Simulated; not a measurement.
Program: an electronic-structure code.

input.yaml

```yaml
crystal:
  periodic: [false, false, false]
  atoms:
    - { symbol: Al, position_ang: [0.182678, -0.023933, 0.159132] }
    - { symbol: H, position_ang: [0.261103, -0.551732, 1.632022] }
    - { symbol: F, position_ang: [1.556, 0.53707, -0.588223] }
    - { symbol: "N", position_ang: [-1.319447, 0.006393, -0.766073] }
    - { symbol: H, position_ang: [-2.214227, -0.315609, -0.422478] }
    - { symbol: H, position_ang: [-1.409107, 0.347811, -1.713481] }
basis:
  gaussian: { orbitals: def2-mTZVP }
hamiltonian:
  xc: b3lyp
neb:
  order_check: false
  images: 7
  f_tol: 0.03
  max_iterations: 8
  initial_path: linear
  final_atoms:
    - { symbol: Al, position_ang: [-1.08020291, -0.54614111, 0.87301261] }
    - { symbol: H, position_ang: [1.89371003, 0.08190448, 0.81646433] }
    - { symbol: F, position_ang: [1.41508527, 0.28357604, 0.04018274] }
    - { symbol: "N", position_ang: [-1.61114597, -0.05056915, -0.78318463] }
    - { symbol: H, position_ang: [-2.55731943, -0.10580854, -1.14684195] }
```

Run as:

```bash
$ dft run input.yaml --threads 1 --pin off --max-ram 2048MiB --backend cpu --events-out ev --progress --plain --runs-dir out
```

Does this input run?

The program refused the input.

```
Error: invalid value for `neb.final_atoms`: lists 5 atoms but crystal.atoms has 6 — the final endpoint must contain the same atoms in the same order
```

The B3LYP/def2-mTZVP path search behind this (6 atoms in its input) lasted 0.02 s of wall time on one thread of Intel Xeon Platinum 8488C (Sapphire Rapids). The host was shared, and the program was a development build.
